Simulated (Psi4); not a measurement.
# C3HO (SMILES [CH]=C=C=O) at U-r2SCAN/def2-SVPD, part 2 of 2

Psi4 1.11. The steps go on from the part before.

**3. The distorted shape: energy and forces at U-r2SCAN/def2-SVPD**

c3ho.xyz reads:

```xyz
5
C3HO
C     -0.247763     1.438956    -0.307592
C     -0.061950     0.034640    -0.050480
C      0.402120    -1.089620     0.408370
O      0.664770    -2.192990     0.702840
H     -0.805643     2.175306    -0.820192
```

run.py reads:

```python
import numpy as np
from ase.calculators.psi4 import Psi4
from ase.io import read

atoms = read('c3ho.xyz')
calc = Psi4(atoms=atoms, method='r2scan', basis='def2-SVPD', memory='1600MB', num_threads=1, charge=0, multiplicity=2, label='calc', reference='uks')
calc.psi4.set_options({'puream': True, 'e_convergence': 1e-09, 'd_convergence': 1e-08, 'scf_type': 'pk', 'dft_radial_points': 99, 'dft_spherical_points': 590, 'maxiter': 200})
atoms.calc = calc

forces = atoms.get_forces()
print(f'energy: {atoms.get_potential_energy():.6f} eV')
print('forces / eV A^-1')
print(np.round(forces, 5))
```

On the command line:

```sh
python run.py
```

calc.dat:

```text
gradient() will perform analytic gradient computation.

   => Loading Basis Set <=

    Name: DEF2-SVPD
    Role: ORBITAL
    Keyword: BASIS

         ---------------------------------------------------------
                                   SCF
                              UKS Reference
                        1 Threads,   1525 MiB Core
         ---------------------------------------------------------

  ==> Geometry <==

    Molecular point group: c1
    Full point group: C1

    Geometry (in Angstrom), charge = 0, multiplicity = 2:

       Center              X                  Y                   Z               Mass
    ------------   -----------------  -----------------  -----------------  -----------------
         C           -0.453976419929     1.972450082717    -0.515483739838    12.000000000000
         C           -0.268163419929     0.568134082717    -0.258371739838    12.000000000000
         C            0.195906580071    -0.556125917283     0.200478260162    12.000000000000
         O            0.458556580071    -1.659495917283     0.494948260162    15.994914619570
         H           -1.011856419929     2.708800082717    -1.028083739838     1.007825032230

  Running in c1 symmetry.

  Rotational constants: A =     34.95948  B =      0.13719  C =      0.13665 [cm^-1]
  Rotational constants: A = 1048058.97413  B =   4112.77041  C =   4096.69675 [MHz]
  Nuclear repulsion =   79.533104540703604

  Charge       = 0
  Multiplicity = 2
  Electrons    = 27
  Nalpha       = 14
  Nbeta        = 13

  ==> Algorithm <==

  SCF Algorithm Type is PK.
  DIIS enabled.
  MOM disabled.
  Fractional occupation disabled.
  Guess Type is SAD.
  Energy threshold   = 1.00e-09
  Density threshold  = 1.00e-08
  Integral threshold = 1.00e-12

  ==> Primary Basis <==

  Basis Set: DEF2-SVPD
    Blend: DEF2-SVPD
    Number of shells: 37
    Number of basis functions: 91
    Number of Cartesian functions: 99
    Spherical Harmonics?: true
    Max angular momentum: 2

  ==> DFT Potential <==

   => LibXC <=

    Version 7.1.2

   => Composite Functional: R2SCAN <=

    r2SCAN Meta-GGA XC Functional  (0.1021/acs.jpclett.0c02405)

    Deriv               =              1
    GGA                 =           TRUE
    Meta                =           TRUE

    Exchange Hybrid     =          FALSE
    MP2 Hybrid          =          FALSE

   => Exchange Functionals <=

    1.0000   XC_MGGA_X_R2SCAN

   => Correlation Functionals <=

    1.0000   XC_MGGA_C_R2SCAN

   => LibXC Density Thresholds  <==

    XC_MGGA_C_R2SCAN:  1.00E-15
    XC_MGGA_X_R2SCAN:  1.00E-11

   => Molecular Quadrature <=

    Radial Scheme          =       TREUTLER
    Pruning Scheme         =           NONE
    Nuclear Scheme         =       TREUTLER

    Blocking Scheme        =         OCTREE
    BS radius alpha        =              1
    Pruning alpha          =              1
    Radial Points          =             99
    Spherical Points       =            590
    Total Points           =         282280
    Total Blocks           =           2082
    Max Points             =            256
    Max Functions          =             90
    Weights Tolerance      =       1.00E-15

  ==> Integral Setup <==

  Using in-core PK algorithm.
   Calculation information:
      Number of atoms:                   5
      Number of AO shells:              37
      Number of primitives:             63
      Number of atomic orbitals:        99
      Number of basis functions:        91

      Integral cutoff                 1.00e-12
      Number of threads:                 1

  Performing in-core PK
  Using 17526782 doubles for integral storage.
  We computed 235819 shell quartets total.
  Whereas there are 247456 unique shell quartets.

  ==> DiskJK: Disk-Based J/K Matrices <==

    J tasked:                  Yes
    K tasked:                   No
    wK tasked:                  No
    Memory [MiB]:              523
    Schwarz Cutoff:          1E-12

  Cached 33.3% of DFT collocation blocks in 0.533 [GiB].

  Minimum eigenvalue in the overlap matrix is 6.7478988147E-05.
  Reciprocal condition number of the overlap matrix is 9.5863135566E-06.
    Using symmetric orthogonalization.

  ==> Pre-Iterations <==

  SCF Guess: Superposition of Atomic Densities via on-the-fly atomic UHF (no occupation information).

   -------------------------
    Irrep   Nso     Nmo
   -------------------------
     A         91      91
   -------------------------
    Total      91      91
   -------------------------

  ==> Iterations <==

                        Total Energy        Delta E     RMS |[F,P]|

   @UKS iter SAD:  -189.12818766083160   -1.89128e+02   0.00000e+00
   @UKS iter   1:  -189.58239832699516   -4.54211e-01   6.07766e-03 DIIS/ADIIS
   @UKS iter   2:  -189.07918142897415    5.03217e-01   1.18331e-02 DIIS/ADIIS
   @UKS iter   3:  -189.48792723781267   -4.08746e-01   6.45757e-03 DIIS/ADIIS
   @UKS iter   4:  -189.72645099108226   -2.38524e-01   1.55353e-03 DIIS/ADIIS
   @UKS iter   5:  -189.73492275192447   -8.47176e-03   7.06730e-04 DIIS/ADIIS
   @UKS iter   6:  -189.73665813882778   -1.73539e-03   4.42812e-04 DIIS/ADIIS
   @UKS iter   7:  -189.73752142609322   -8.63287e-04   8.73709e-05 DIIS
   @UKS iter   8:  -189.73761300425278   -9.15782e-05   4.51375e-05 DIIS
   @UKS iter   9:  -189.73769360445448   -8.06002e-05   2.49391e-05 DIIS
   @UKS iter  10:  -189.73774002922144   -4.64248e-05   2.05497e-05 DIIS
   @UKS iter  11:  -189.73777526212351   -3.52329e-05   1.53264e-05 DIIS
   @UKS iter  12:  -189.73778693327324   -1.16711e-05   4.54652e-06 DIIS
   @UKS iter  13:  -189.73778710465146   -1.71378e-07   5.09723e-07 DIIS
   @UKS iter  14:  -189.73778710692136   -2.26990e-09   1.31376e-07 DIIS
   @UKS iter  15:  -189.73778710715575   -2.34394e-10   4.64760e-08 DIIS
   @UKS iter  16:  -189.73778710717733   -2.15721e-11   3.13793e-08 DIIS
   @UKS iter  17:  -189.73778710718287   -5.54223e-12   1.59245e-08 DIIS
   @UKS iter  18:  -189.73778710718403   -1.16529e-12   8.15118e-09 DIIS
  Energy and wave function converged.

  ==> Post-Iterations <==

   Electrons on quadrature grid:
      Nalpha   =   14.0000000297 ; deviation = 2.966e-08
      Nbeta    =   13.0000000308 ; deviation = 3.075e-08
      Ntotal   =   27.0000000604 ; deviation = 6.041e-08

   @Spin Contamination Metric:   4.585636819E-02
   @S^2 Expected:                7.500000000E-01
   @S^2 Observed:                7.958563682E-01
   @S   Expected:                5.000000000E-01
   @S   Observed:                5.000000000E-01

    Orbital Energies [Eh]
    ---------------------

    Alpha Occupied:

       1A    -19.044700     2A    -10.187564     3A    -10.154006
       4A    -10.114737     5A     -1.077569     6A     -0.762006
       7A     -0.668695     8A     -0.508761     9A     -0.479732
      10A     -0.439253    11A     -0.432801    12A     -0.311505
      13A     -0.292174    14A     -0.196027

    Alpha Virtual:

      15A     -0.159851    16A      0.004229    17A      0.042904
      18A      0.059856    19A      0.062442    20A      0.107284
      21A      0.120197    22A      0.121443    23A      0.131681
      24A      0.157595    25A      0.169605    26A      0.199349
      27A      0.210115    28A      0.228517    29A      0.255699
      30A      0.288407    31A      0.295808    32A      0.296863
      33A      0.301212    34A      0.333285    35A      0.363536
      36A      0.375555    37A      0.387972    38A      0.394374
      39A      0.425313    40A      0.450395    41A      0.453850
      42A      0.504519    43A      0.524466    44A      0.536465
      45A      0.559673    46A      0.630299    47A      0.645706
      48A      0.654122    49A      0.659838    50A      0.686339
      51A      0.712536    52A      0.716167    53A      0.759909
      54A      0.882174    55A      0.910323    56A      0.943857
      57A      0.950670    58A      0.996799    59A      1.006951
      60A      1.044224    61A      1.080845    62A      1.127223
      63A      1.172780    64A      1.339614    65A      1.430312
      66A      1.442016    67A      1.508628    68A      1.519076
      69A      1.624343    70A      1.627263    71A      1.656948
      72A      1.659712    73A      1.769345    74A      1.823755
      75A      1.875275    76A      1.900538    77A      1.916142
      78A      1.983472    79A      2.050677    80A      2.153031
      81A      2.291191    82A      2.406273    83A      2.548930
      84A      2.762566    85A      2.819320    86A      2.820258
      87A      3.183301    88A      3.307428    89A      3.371749
      90A      3.572910    91A      3.966781

    Beta Occupied:

       1A    -19.041498     2A    -10.183486     3A    -10.137865
       4A    -10.117505     5A     -1.072881     6A     -0.754492
       7A     -0.638453     8A     -0.499428     9A     -0.473888
      10A     -0.435384    11A     -0.416970    12A     -0.287296
      13A     -0.270806

    Beta Virtual:

      14A     -0.137703    15A     -0.122015    16A      0.019941
      17A      0.060838    18A      0.062146    19A      0.074173
      20A      0.116439    21A      0.123518    22A      0.124986
      23A      0.138161    24A      0.165009    25A      0.189593
      26A      0.212251    27A      0.217542    28A      0.247148
      29A      0.273496    30A      0.295467    31A      0.307295
      32A      0.308268    33A      0.309952    34A      0.337636
      35A      0.376107    36A      0.394347    37A      0.404922
      38A      0.418590    39A      0.433223    40A      0.459454
      41A      0.465174    42A      0.511527    43A      0.539101
      44A      0.542263    45A      0.568722    46A      0.639141
      47A      0.650007    48A      0.664623    49A      0.665938
      50A      0.701557    51A      0.734449    52A      0.743092
      53A      0.767768    54A      0.890949    55A      0.919955
      56A      0.962938    57A      0.979177    58A      1.007314
      59A      1.018868    60A      1.056584    61A      1.092639
      62A      1.143612    63A      1.188924    64A      1.356027
      65A      1.433736    66A      1.449370    67A      1.517395
      68A      1.531776    69A      1.645665    70A      1.662625
      71A      1.668340    72A      1.672630    73A      1.794002
      74A      1.880790    75A      1.903790    76A      1.912467
      77A      1.920567    78A      2.001129    79A      2.066862
      80A      2.166782    81A      2.319344    82A      2.428746
      83A      2.555827    84A      2.776675    85A      2.832132
      86A      2.832291    87A      3.199585    88A      3.317753
      89A      3.371290    90A      3.588198    91A      3.972943

    Final Occupation by Irrep:
              A
    DOCC [    13 ]
    SOCC [     1 ]
    NA   [    14 ]
    NB   [    13 ]

  @UKS Final Energy:  -189.73778710718403

   => Energetics <=

    Nuclear Repulsion Energy =             79.5331045407036044
    One-Electron Energy =                -413.3705174293705795
    Two-Electron Energy =                 168.9284255623792887
    DFT Exchange-Correlation Energy =     -24.8287997808963468
    Empirical Dispersion Energy =           0.0000000000000000
    VV10 Nonlocal Energy =                  0.0000000000000000
    Total Energy =                       -189.7377871071840332

  UHF NO Occupations:
  HONO-2 :   12  A 1.9939564
  HONO-1 :   13  A 1.9843680
  HONO-0 :   14  A 1.0000000
  LUNO+0 :   15  A 0.0156320
  LUNO+1 :   16  A 0.0060436
  LUNO+2 :   17  A 0.0008587
  LUNO+3 :   18  A 0.0001933

Computation Completed

Properties will be evaluated at   0.000000,   0.000000,   0.000000 [a0]

Properties computed using the SCF density matrix

 Multipole Moments:

 ------------------------------------------------------------------------------------
     Multipole            Electronic (a.u.)      Nuclear  (a.u.)        Total (a.u.)
 ------------------------------------------------------------------------------------

 L = 1.  Multiply by 2.5417464519 to convert [e a0] to [Debye]
 Dipole X            :          0.6441029           -0.9463812           -0.3022783
 Dipole Y            :         -1.7822514            2.5314435            0.7491921
 Dipole Z            :          0.6582336           -0.9614189           -0.3031854
 Magnitude           :                                                    0.8628918

 ------------------------------------------------------------------------------------

	total time  =        107 seconds =       1.78 minutes

         ------------------------------------------------------------
                                   SCF GRAD
         ------------------------------------------------------------

  ==> Geometry <==

    Molecular point group: c1
    Full point group: C1

    Geometry (in Angstrom), charge = 0, multiplicity = 2:

       Center              X                  Y                   Z               Mass
    ------------   -----------------  -----------------  -----------------  -----------------
         C           -0.453976419929     1.972450082717    -0.515483739838    12.000000000000
         C           -0.268163419929     0.568134082717    -0.258371739838    12.000000000000
         C            0.195906580071    -0.556125917283     0.200478260162    12.000000000000
         O            0.458556580071    -1.659495917283     0.494948260162    15.994914619570
         H           -1.011856419929     2.708800082717    -1.028083739838     1.007825032230

  Nuclear repulsion =   79.533104540703604

  ==> Basis Set <==

  Basis Set: DEF2-SVPD
    Blend: DEF2-SVPD
    Number of shells: 37
    Number of basis functions: 91
    Number of Cartesian functions: 99
    Spherical Harmonics?: true
    Max angular momentum: 2

  ==> DirectJKGrad: Integral-Direct SCF Gradients <==

    Gradient:                    1
    J tasked:                  Yes
    K tasked:                   No
    wK tasked:                  No
    Integrals threads:           1
    Schwarz Cutoff:          1E-12

  ==> DFT Potential <==

   => LibXC <=

    Version 7.1.2

   => Composite Functional: R2SCAN <=

    r2SCAN Meta-GGA XC Functional  (0.1021/acs.jpclett.0c02405)

    Deriv               =              1
    GGA                 =           TRUE
    Meta                =           TRUE

    Exchange Hybrid     =          FALSE
    MP2 Hybrid          =          FALSE

   => Exchange Functionals <=

    1.0000   XC_MGGA_X_R2SCAN

   => Correlation Functionals <=

    1.0000   XC_MGGA_C_R2SCAN

   => LibXC Density Thresholds  <==

    XC_MGGA_C_R2SCAN:  1.00E-15
    XC_MGGA_X_R2SCAN:  1.00E-11

   => Molecular Quadrature <=

    Radial Scheme          =       TREUTLER
    Pruning Scheme         =           NONE
    Nuclear Scheme         =       TREUTLER

    Blocking Scheme        =         OCTREE
    BS radius alpha        =              1
    Pruning alpha          =              1
    Radial Points          =             99
    Spherical Points       =            590
    Total Points           =         282280
    Total Blocks           =           2082
    Max Points             =            256
    Max Functions          =             90
    Weights Tolerance      =       1.00E-15

  -Total Gradient:
     Atom            X                  Y                   Z
    ------   -----------------  -----------------  -----------------
       1       -0.046079066246     0.154370936708    -0.049201149957
       2        0.027348310326    -0.141766202112     0.033122425812
       3        0.004962512257    -0.008590912235     0.004470233579
       4       -0.004477299367     0.005882507629    -0.004007471608
       5        0.018440421537    -0.009860409544     0.015772809870

	total time  =         16 seconds =       0.27 minutes
```

The script printed:

```text
energy: -5163.028168 eV
forces / eV A^-1
[[ 2.36948 -7.93807  2.53002]
 [-1.40631  7.28991 -1.70322]
 [-0.25518  0.44176 -0.22987]
 [ 0.23023 -0.30249  0.20607]
 [-0.94824  0.50704 -0.81107]]
```

Wall time 2.1 min (1 thread of AMD EPYC 7R43 (Zen 3), shared host); peak memory 0.9 GiB.

**4. Outcome**

The summary covers parts 1 to 2.

Level: U-r2SCAN/def2-SVPD.

| quantity | value |
| --- | --- |
| first shape: total energy | -189.76553 Eh |
| first shape: dipole moment | 1.92 D |
| first shape: HOMO energy (highest over α and β) | -4.79 eV |
| first shape: LUMO energy (lowest over α and β) | -3.72 eV |
| first shape: ⟨S²⟩ | 0.766 |
| distorted shape: total energy | -189.73779 Eh |
| distorted shape: dipole moment | 2.19 D |
| distorted shape: HOMO energy (highest over α and β) | -5.33 eV |
| distorted shape: LUMO energy (lowest over α and β) | -4.35 eV |
| distorted shape: ⟨S²⟩ | 0.796 |
| distorted shape: largest force on an atom | 8.662 eV/Å |
| energy change with the C1–C2 bond stretched from 1.252 to 1.440 Å | 0.755 eV |

What this shows: With the C1–C2 bond stretched from 1.252 to 1.440 Å the energy rises by 0.75 eV (72.8 kJ/mol). The first shape isn't relaxed at this level, so the change isn't measured from a minimum. Mulliken charges (first shape) run from -0.36 on O4 to +0.38 on C3; in a basis this large or diffuse they mean little.
